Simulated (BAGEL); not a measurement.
# AlH3SO (SMILES [OH][AlH][SH]): HF/3-21G (density fitting with qzvpp-jkfit)

What is the vertical singlet–triplet gap of AlH3SO at HF/3-21G (density fitting with qzvpp-jkfit)? 

The calculation is run with BAGEL 1.2.2.

2 further runs of the same task are left out: 2 that didn't finish. Runs told in other sessions of the task aren't counted.

## (1) Starting point

AlH3SO has 6 atoms, charge 0, and is taken as a singlet. As SMILES, `[OH][AlH][SH]`. The shape is that of a PBE0-D4/def2-TZVP optimisation. This is one conformer, not always the lowest.

Bond lengths: O1–Al2 1.690 Å, Al2–S3 2.186 Å, O1–H4 0.955 Å, Al2–H5 1.569 Å, S3–H6 1.344 Å. Angles: O1–Al2–S3 122.3°, O1–Al2–H5 118.4°, S3–Al2–H5 119.3°, Al2–O1–H4 126.2°, Al2–S3–H6 94.2°.

## (2) A single-point energy at HF/3-21G (density fitting with qzvpp-jkfit)

job.json reads:

```json
{ "bagel": [

{
  "title": "molecule",
  "basis": "3-21g",
  "df_basis": "qzvpp-jkfit",
  "angstrom": true,
  "geometry": [
    { "atom": "O", "xyz": [      -1.108900,      -0.531100,      -0.885000 ] },
    { "atom": "Al", "xyz": [       0.267100,       0.390800,      -0.551000 ] },
    { "atom": "S", "xyz": [       1.228200,       0.385700,       1.412200 ] },
    { "atom": "H", "xyz": [      -1.564400,      -1.105800,      -0.273700 ] },
    { "atom": "H", "xyz": [       0.868700,       1.276400,      -1.698100 ] },
    { "atom": "H", "xyz": [       0.351400,      -0.480000,       1.949300 ] }
  ]
},

{ "title": "hf" },

{ "title": "print", "file": "orbitals.molden", "orbitals": true }

]}
```

Launch:

```bash
$ BAGEL_NUM_THREADS=1 BAGEL job.json > job.out
```

Standard output:

```text
* using 1 threads per process

  ===============================================================
  ===============================================================

  *** Geometry ***

  { "atom" : "O", "xyz" : [     -2.095517,     -1.003634,     -1.672408 ] },
  { "atom" : "Al", "xyz" : [      0.504746,      0.738505,     -1.041239 ] },
  { "atom" : "S", "xyz" : [      2.320962,      0.728867,      2.668671 ] },
  { "atom" : "H", "xyz" : [     -2.956288,     -2.089659,     -0.517218 ] },
  { "atom" : "H", "xyz" : [      1.641605,      2.412046,     -3.208944 ] },
  { "atom" : "H", "xyz" : [      0.664050,     -0.907069,      3.683643 ] },

  Number of auxiliary basis functions:      387

  Since a DF basis is specified, we compute 2- and 3-index integrals:
    o Being stored without compression. Storage requirement is 0.005 GB

  Number of basis functions:       41
  Number of electrons      :       40

    * METHOD: MOLECULE                             0.08

  *** RHF ***

  === Nuclear Repulsion ===
   131.6863778771

      * DIIS with orbital gradients will be used.

  === RHF iteration (3-21g) ===
      0       -712.28307854          0.03278221           0.01
      1       -712.37883569          0.02072314           0.02
      2       -712.42503223          0.00158568           0.01
      3       -712.42572587          0.00035506           0.01
      4       -712.42577784          0.00009056           0.01
      5       -712.42578187          0.00001990           0.01
      6       -712.42578213          0.00000405           0.01
      7       -712.42578214          0.00000092           0.01
      8       -712.42578214          0.00000042           0.01
      9       -712.42578214          0.00000012           0.01
     10       -712.42578214          0.00000004           0.01
     11       -712.42578214          0.00000001           0.01
     12       -712.42578214          0.00000000           0.01
    * SCF iteration converged.

    * Permanent dipole moment:
           (    0.704901,     0.586970,    -0.145436) a.u.

    * METHOD: HF                                   0.25

    * METHOD: PRINT                                0.00

  ===============================================================
```

It took 0.46 s on 1 thread of Arm Neoverse V2, shared host.

## (3) The triplet at the same level

input.json reads:

```json
{ "bagel": [

{
  "title": "molecule",
  "basis": "3-21g",
  "df_basis": "qzvpp-jkfit",
  "angstrom": "true",
  "geometry": [
    { "atom": "O", "xyz": [   -1.108900,   -0.531100,   -0.885000 ] },
    { "atom": "Al", "xyz": [    0.267100,    0.390800,   -0.551000 ] },
    { "atom": "S", "xyz": [    1.228200,    0.385700,    1.412200 ] },
    { "atom": "H", "xyz": [   -1.564400,   -1.105800,   -0.273700 ] },
    { "atom": "H", "xyz": [    0.868700,    1.276400,   -1.698100 ] },
    { "atom": "H", "xyz": [    0.351400,   -0.480000,    1.949300 ] }
  ]
},
{
  "title": "uhf",
  "nopen": 2
},
{
  "title": "print",
  "file": "orbitals.molden",
  "orbitals": "true"
}

]}
```

Launch:

```bash
$ BAGEL_NUM_THREADS=1 BAGEL input.json > input.out
```

Standard output:

```text
* using 1 threads per process

  ===============================================================
  ===============================================================

  *** Geometry ***

  { "atom" : "O", "xyz" : [     -2.095517,     -1.003634,     -1.672408 ] },
  { "atom" : "Al", "xyz" : [      0.504746,      0.738505,     -1.041239 ] },
  { "atom" : "S", "xyz" : [      2.320962,      0.728867,      2.668671 ] },
  { "atom" : "H", "xyz" : [     -2.956288,     -2.089659,     -0.517218 ] },
  { "atom" : "H", "xyz" : [      1.641605,      2.412046,     -3.208944 ] },
  { "atom" : "H", "xyz" : [      0.664050,     -0.907069,      3.683643 ] },

  Number of auxiliary basis functions:      387

  Since a DF basis is specified, we compute 2- and 3-index integrals:
    o Being stored without compression. Storage requirement is 0.005 GB

  Number of basis functions:       41
  Number of electrons      :       40

    * METHOD: MOLECULE                             0.08

  *** Open-shell HF ***

  === Nuclear Repulsion ===
   131.6863778771

      * DIIS with orbital gradients will be used.

  === UHF iteration (3-21g) ===
      0       -711.98095004          0.06913555           0.03
      1       -712.04980289          0.06501402           0.03
      2       -712.11536630          0.05051212           0.03
      3       -712.19114385          0.00346575           0.03
      4       -712.19469433          0.00135467           0.03
      5       -712.19615297          0.00079462           0.03
      6       -712.19700240          0.00048821           0.03
      7       -712.19774329          0.00034067           0.03
      8       -712.19823399          0.00031878           0.03
      9       -712.19863464          0.00029907           0.03
     10       -712.19978846          0.00027928           0.03
     11       -712.20031297          0.00022872           0.03
     12       -712.20053162          0.00021030           0.03
     13       -712.20124303          0.00095957           0.03
     14       -712.20129561          0.00053549           0.03
     15       -712.20134160          0.00017493           0.03
     16       -712.20133268          0.00022764           0.03
     17       -712.20141313          0.00006450           0.03
     18       -712.20146240          0.00004551           0.03
     19       -712.20147474          0.00003887           0.03
     20       -712.20148018          0.00003773           0.03
     21       -712.20148367          0.00003047           0.03
     22       -712.20149119          0.00002830           0.03
     23       -712.20149293          0.00000868           0.03
     24       -712.20149303          0.00000617           0.03
     25       -712.20149315          0.00000252           0.03
     26       -712.20149318          0.00000162           0.03
     27       -712.20149319          0.00000096           0.03
     28       -712.20149319          0.00000072           0.03
     29       -712.20149319          0.00000045           0.03
     30       -712.20149319          0.00000029           0.03
     31       -712.20149319          0.00000022           0.03
     32       -712.20149319          0.00000016           0.03
     33       -712.20149319          0.00000010           0.03
     34       -712.20149319          0.00000006           0.03
     35       -712.20149319          0.00000003           0.03
     36       -712.20149319          0.00000002           0.03
     37       -712.20149319          0.00000001           0.03
     38       -712.20149319          0.00000001           0.03
    * SCF iteration converged.

    * S^2 (UHF) is 2.0069

    * Permanent dipole moment:
           (    0.087862,     0.184516,    -0.305079) a.u.

    * METHOD: UHF                                  1.19

    * METHOD: PRINT                                0.00

  ===============================================================
```

Wall time 1.4 s (1 thread of Arm Neoverse V2, shared host).

## (4) Summary of results

At HF/3-21G (density fitting with qzvpp-jkfit):

| quantity | value |
| --- | --- |
| singlet: total energy | -712.42578 Eh |
| singlet: dipole moment | 2.36 D |
| singlet: HOMO energy | -10.73 eV |
| singlet: LUMO energy | 2.11 eV |
| singlet: HOMO–LUMO gap | 12.84 eV |
| triplet: total energy | -712.20149 Eh |
| triplet: dipole moment | 0.93 D |
| triplet: ⟨S²⟩ | 2.007 |
| vertical energy of the triplet above the singlet | 6.103 eV |

At this shape the triplet lies 6.10 eV (589 kJ/mol) above the singlet.
